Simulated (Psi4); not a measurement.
# P2 (diphosphorus) at B3LYP/def2-TZVPPD

What is the vertical electron affinity of P2 (diphosphorus) at B3LYP/def2-TZVPPD? 

The calculation is run with Psi4 1.11.

1 further run of the same task is left out (it didn't finish).

## 1. Starting point

P2 has 2 atoms, charge 0, and is taken as a singlet. SMILES: `P#P`. Geometry: the measured bond length.

Bond lengths: P1–P2 1.893 Å.

## 2. Energy and gradient at B3LYP/def2-TZVPPD

Input file p2.xyz:

```xyz
2
P2
P      0.000000     0.000000     0.000000
P      0.000000     0.000000     1.893400
```

Input file run.py:

```python
import numpy as np
from ase.calculators.psi4 import Psi4
from ase.io import read

atoms = read('p2.xyz')
calc = Psi4(atoms=atoms, method='b3lyp', basis='def2-TZVPPD', memory='1600MB', num_threads=1, charge=0, multiplicity=1, label='psi4-calc', reference='rks')
calc.psi4.set_options({'puream': True, 'e_convergence': 1e-09, 'd_convergence': 1e-08, 'scf_type': 'pk', 'dft_radial_points': 99, 'dft_spherical_points': 590})
atoms.calc = calc

forces = atoms.get_forces()
print(f'energy: {atoms.get_potential_energy():.6f} eV')
print('forces / eV A^-1')
print(np.round(forces, 5))
```

Command:

```console
python run.py
```

psi4-calc.dat (excerpt; [...] marks lines left out):

```text
[...]
  Running in c1 symmetry.
[...]
  Nuclear repulsion =   62.884162036944126
[...]
  Multiplicity = 1
[...]
  Nalpha       = 15
  Nbeta        = 15
[...]
    Number of basis functions: 96
[...]
   @RKS iter   1:  -682.65793330157601   -2.82279e-01   5.59402e-03 ADIIS/DIIS
[...]
   @RKS iter   8:  -682.74682098148639   -1.94404e-11   6.03764e-09 DIIS
[...]
    Orbital Energies [Eh]
    ---------------------
    Doubly Occupied:
       1A    -77.082331     2A    -77.082299     3A     -6.568424
       4A     -6.567972     5A     -4.729143     6A     -4.729143
       7A     -4.728956     8A     -4.728956     9A     -4.726075
      10A     -4.723870    11A     -0.683092    12A     -0.467114
      13A     -0.298617    14A     -0.287395    15A     -0.287395
[...]
  @RKS Final Energy:  -682.74682098148639
   => Energetics <=
    Nuclear Repulsion Energy =             62.8841620369441259
    One-Electron Energy =               -1069.2378984258232322
    Two-Electron Energy =                 361.0353190286800213
    DFT Exchange-Correlation Energy =     -37.4284036212872948
    Empirical Dispersion Energy =           0.0000000000000000
    VV10 Nonlocal Energy =                  0.0000000000000000
    Total Energy =                       -682.7468209814865077
[...]
 Multipole Moments:
 ------------------------------------------------------------------------------------
     Multipole            Electronic (a.u.)      Nuclear  (a.u.)        Total (a.u.)
 ------------------------------------------------------------------------------------
 L = 1.  Multiply by 2.5417464519 to convert [e a0] to [Debye]
 Dipole X            :          0.0000000            0.0000000            0.0000000
 Dipole Y            :          0.0000000            0.0000000            0.0000000
 Dipole Z            :          0.0000000            0.0000000            0.0000000
 Magnitude           :                                                    0.0000000
[...]
  -Total Gradient:
     Atom            X                  Y                   Z
    ------   -----------------  -----------------  -----------------
       1        0.000000000025    -0.000000000024    -0.003633069669
       2       -0.000000000025     0.000000000024     0.003633069669
[...]
```

Standard output:

```text
energy: -18578.487303 eV
forces / eV A^-1
[[-0.       0.       0.18682]
 [ 0.      -0.      -0.18682]]
```

It took 15 s on 1 thread of AMD EPYC 7R43 (Zen 3), shared host; peak memory 0.64 GiB.

## 3. The doublet anion: the energy at UB3LYP/def2-TZVPPD

Input file calc.in:

```
memory 1600 MB

molecule mol {
  -1 2
  P      0.000000     0.000000     0.000000
  P      0.000000     0.000000     1.893400
  units angstrom
  symmetry c1
  no_reorient
  no_com
}

set reference uks
set puream true
set e_convergence 1e-09
set d_convergence 1e-08
set scf_type pk
set dft_radial_points 99
set dft_spherical_points 590
set maxiter 100

energy('b3lyp/def2-TZVPPD')
```

Command:

```console
psi4 -i calc.in -o calc.out -n 1
```

calc.out (excerpt; [...] marks lines left out):

```text
[...]
  Running in c1 symmetry.
[...]
  Nuclear repulsion =   62.884162036944126
[...]
  Multiplicity = 2
[...]
  Nalpha       = 16
  Nbeta        = 15
[...]
    Number of basis functions: 96
[...]
   @UKS iter   1:  -682.56181890620962   -1.86156e-01   6.99716e-03 ADIIS/DIIS
[...]
   @UKS iter  10:  -682.76465813521986   -1.13687e-12   1.36956e-09 DIIS
[...]
   @S^2 Observed:                7.552383226E-01
[...]
    Orbital Energies [Eh]
    ---------------------
    Alpha Occupied:
       1A    -76.823262     2A    -76.823229     3A     -6.311429
       4A     -6.310987     5A     -4.473194     6A     -4.473004
       7A     -4.471521     8A     -4.471342     9A     -4.470299
      10A     -4.468071    11A     -0.445236    12A     -0.236976
      13A     -0.068440    14A     -0.067367    15A     -0.059655
      16A      0.064200
    Alpha Virtual:
      17A      0.117543    18A      0.175875    19A      0.198770
      20A      0.261837    21A      0.266675    22A      0.267468
      23A      0.298574    24A      0.299386    25A      0.303697
[...]
  @UKS Final Energy:  -682.76465813521986
   => Energetics <=
    Nuclear Repulsion Energy =             62.8841620369441259
    One-Electron Energy =               -1076.7272384162588423
    Two-Electron Energy =                 368.7102267651653165
    DFT Exchange-Correlation Energy =     -37.6318085210703615
    Empirical Dispersion Energy =           0.0000000000000000
    VV10 Nonlocal Energy =                  0.0000000000000000
    Total Energy =                       -682.7646581352198609
[...]
 Multipole Moments:
 ------------------------------------------------------------------------------------
     Multipole            Electronic (a.u.)      Nuclear  (a.u.)        Total (a.u.)
 ------------------------------------------------------------------------------------
 L = 1.  Multiply by 2.5417464519 to convert [e a0] to [Debye]
 Dipole X            :          0.0000000            0.0000000            0.0000000
 Dipole Y            :         -0.0000000            0.0000000           -0.0000000
 Dipole Z            :        -55.4591154           53.6701117           -1.7890037
 Magnitude           :                                                    1.7890037
[...]
```

It took 16 s on 1 thread of AMD EPYC 7R43 (Zen 3), shared host; peak memory 0.63 GiB.

## 4. Summary of results

Level: B3LYP/def2-TZVPPD.

| quantity | value |
| --- | --- |
| singlet P2: total energy | -682.74682 Eh |
| singlet P2: dipole moment | 0.00 D |
| singlet P2: HOMO energy | -7.82 eV |
| singlet P2: LUMO energy | -2.76 eV |
| singlet P2: HOMO–LUMO gap | 5.06 eV |
| singlet P2: largest force on an atom | 0.187 eV/Å |
| doublet anion: total energy | -682.76466 Eh |
| doublet anion: HOMO energy (highest over α and β) | 1.75 eV |
| doublet anion: LUMO energy (lowest over α and β) | 3.20 eV |
| doublet anion: ⟨S²⟩ | 0.755 |
| vertical electron affinity (to the doublet anion) | 0.485 eV |

What this shows: At fixed nuclei the extra electron is bound by 0.49 eV (46.8 kJ/mol). The HOMO (doublet anion) lies at positive energy, 1.75 eV; only total energies tell whether the electron is bound.
